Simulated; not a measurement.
Input file for the program: R-r2SCAN/def2-TZVPPD on CH2O2 (SMILES O=CO) with ghost functions, monomers drawn apart or pushed together. Files ending in .json are basis or fitting sets from the Basis Set Exchange.

Input:
```yaml
crystal:
  periodic: [false, false, false]
  atoms:
    - {symbol: O, position_ang: [-0.95966461, -0.96318923, 3.29149695]}
    - {symbol: C, position_ang: [-0.26948652, -0.10063638, 3.76350063]}
    - {symbol: O, position_ang: [0.54560316, 0.70787620, 3.08160977]}
    - {symbol: H, position_ang: [-0.22101023, 0.13614300, 4.83454248]}
    - {symbol: H, position_ang: [0.49240161, 0.48597288, 2.12954256]}
basis:
  gaussian:
    orbitals: def2-TZVPPD.json
    ghost_atoms:
      - {symbol: C, position_ang: [0.57984850, 0.20706780, -0.08788146]}
      - {symbol: C, position_ang: [-0.17331032, -0.55440019, 0.45032234]}
      - {symbol: H, position_ang: [1.24333082, 0.87422337, -0.58317410]}
      - {symbol: H, position_ang: [-0.83124366, -1.21117353, 0.97044363]}
hamiltonian:
  xc: {name: r2SCAN}
scf: {lower_state_search: off}
```

Output:

```
WARN dft: RAYON_NUM_THREADS=2 ignored (pool sized by the plan → 2); use --threads N
Functional definition: r2SCAN
these checks for a lower state are left out or cut short: stability, starts, cluster_reference, orbital_swaps, neighbouring_geometries, increment
integrals: 0.15 GiB planned
1076 factors; their error is unknown
mean field: 1.30 GiB planned
mean field evaluation 1: about -5158.1848 eV, gradient 5.8e1 eV
mean field evaluation 2: about -5146.0395 eV, gradient 9.9e1 eV
mean field evaluation 4: about -5163.3751 eV, gradient 7.6e0 eV
mean field evaluation 8: about -5163.4546 eV, gradient 4.5e-1 eV
mean field evaluation 16: about -5163.4548 eV, gradient 4.9e-6 eV
mean field -5163.45484480 eV, -189.7534656310 hartree, gradient 6.7e-6 eV, S^2 0.000000; 0 other end points of the search recorded, 0 dependent functions left out
reference -5163.45486231 eV, -189.7534662745 hartree; 12, 12 occupied and 247, 247 virtual orbitals, 1076 factors
Total energy: -5163.45486231 eV, -189.7534662745 hartree
Checks for a lower state left out: stability, starts, cluster_reference, orbital_swaps, neighbouring_geometries, increment
```

The run converged.

Cost: very roughly 5 core-seconds.
